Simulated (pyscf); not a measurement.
# Four-centre exchange: `[O]=[Cr](=[O])([Cl])[Cl]` + `[SH2]` → `[O]=[Cr](=[O])([SH])[Cl]` + `[ClH]`

Gas phase, singlet surface, charge 0. Bonds broken: Cr2–Cl4, S6–H7. Bonds formed: Cr2–S6, Cl4–H7. PySCF, gas phase, ωB97X-D3(BJ)/def2-SVP geometries.

Transition state (Å):

```xyz
8

O      0.4839    -0.1782     1.1575
Cr    -0.6236    -0.4515     0.1579
O     -0.3131    -1.7449    -0.5818
Cl    -2.2530     1.3542    -0.3576
Cl    -2.2845    -1.0872     1.4373
S      0.4279     0.8562    -1.5613
H     -1.1062     1.6053    -1.2028
H     -0.0611     0.1109    -2.5735
```

One imaginary mode, 507i cm⁻¹; descent along it reached the two sides named.

```
bond     change  reactant side (Å)  saddle  product side
-------  ------  -----------------  ------  ------------
Cr2–Cl4  breaks              2.123   2.486           3.5
S6–H7    breaks              1.346   1.744           3.7
Cr2–S6    forms                3.7   2.402         2.162
Cl4–H7    forms                3.0   1.447         1.285
```

Electronic energies relative to the separated reactants (eV):

| level | barrier | reaction energy | reverse barrier |
|---|---|---|---|
| ωB97X-D3(BJ)/def2-TZVP | 0.74 | +0.06 | 0.69 |
| PBE/def2-TZVP | 0.72 | +0.09 | 0.64 |
| r²SCAN/def2-TZVP | 0.78 | +0.10 | 0.67 |
| B3LYP-D3(BJ)/def2-TZVP | 0.83 | +0.08 | 0.76 |
| PBE0-D3(BJ)/def2-TZVP | 0.73 | +0.05 | 0.68 |
| M06-2X/def2-TZVP | 0.93 | +0.08 | 0.85 |
| ωB97M-D3(BJ)/def2-TZVP | 0.91 | +0.08 | 0.83 |
| HF/def2-TZVP | 1.83 | +0.14 | 1.69 |

With ωB97M-D3(BJ)/def2-TZVP energies and thermal terms (ideal gas, 1 atm, RRHO with modes under 100 cm⁻¹ raised to 100, one conformer, R ln 2 for chiral ones without a mode under 150 cm⁻¹), in eV:

```tsv
T (K)	ΔH‡	ΔG‡	ΔH	ΔG
298	0.86	1.34	+0.08	+0.10
600	0.89	1.82	+0.11	+0.11
900	0.92	2.29	+0.12	+0.10
1200	0.96	2.74	+0.14	+0.09
```

This is the saddle that the search found; another between the same sides may lie lower.
